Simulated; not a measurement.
Input file:

```yaml
crystal:
  periodic: [false, false, false]
  atoms:
    - {symbol: Ge, position_ang: [0.000000, -0.091093, 1.580819]}
    - {symbol: B, position_ang: [0.000000, 1.017297, 0.000000]}
    - {symbol: Ge, position_ang: [0.000000, -0.091093, -1.580819]}
    - {symbol: H, position_ang: [0.000000, 2.218380, 0.000000]}
basis:
  gaussian: {orbitals: STO-3G}
magnetization: {spin_polarized: false}
correlation: {method: ccsd, electrons: outside_noble_gas}
```

```sh
$ dft run in.yaml --threads 1 --pin off --events-out ev --progress --plain --max-ram 2393MiB
```

Log:

```
427 factors; integrals over basis functions are off by at most 7.2e-5 eV
mean field evaluation 1: about -112335.3139 eV, gradient 1.2e1 eV
mean field evaluation 2: about -112335.3258 eV, gradient 1.2e1 eV
mean field evaluation 4: about -112336.1431 eV, gradient 2.3e0 eV
mean field evaluation 8: about -112336.1742 eV, gradient 3.2e-3 eV
mean field evaluation 16: about -112336.1742 eV, gradient 3.2e-6 eV
mean field evaluation 32: about -112333.0417 eV, gradient 2.9e-2 eV
mean field -112336.17424106 eV, -4128.2782591652 hartree, gradient 3.2e-6 eV, S^2 0.000000; 1 other end points of the search recorded, 0 dependent functions left out; unrestricted orbitals would lower it
determinant -112336.17424106 eV, -4128.2782591652 hartree, with singles and doubles -112340.30688051 eV, -4128.4301308638 hartree
determinant -112333.04170131 eV, -4128.1631404528 hartree, with singles and doubles -112337.03533657 eV, -4128.3099038414 hartree
29 core orbitals not correlated, not the lowest: weight in the atoms' cores, before any rotation towards them, 0.933 or more for the frozen orbitals, at most 0.061 for the correlated occupied ones
reference -112336.17424106 eV, -4128.2782591652 hartree; 6, 6 occupied and 7, 7 virtual orbitals, 427 factors
second order -3.43698552 eV of doubles, -0.00000000 eV of singles
cycle   1  -4.13132099 eV  change    1.3e-3 eV  update   2.8e-3
cycle   2  -4.13146680 eV  change   -1.5e-4 eV  update   2.1e-3
cycle   3  -4.13106969 eV  change    4.0e-4 eV  update   1.1e-3
cycle   4  -4.13231512 eV  change   -1.2e-3 eV  update   5.3e-4
cycle   5  -4.13286744 eV  change   -5.5e-4 eV  update   1.5e-4
cycle   6  -4.13287666 eV  change   -9.2e-6 eV  update   4.0e-5
cycle   7  -4.13286171 eV  change    1.5e-5 eV  update   1.7e-5
cycle   8  -4.13285400 eV  change    7.7e-6 eV  update   3.7e-6
WARN: the results are in doubt because among natural orbitals full CI differs from the method by -0.187 eV
Total energy: -112340.30709506 eV, -4128.4301387484 hartree
In doubt: among natural orbitals full CI differs from the method by -0.187 eV
```

Ran on 1 thread of Arm Neoverse V1, shared host: 0.84 s wall, 0.09 GiB peak host memory.
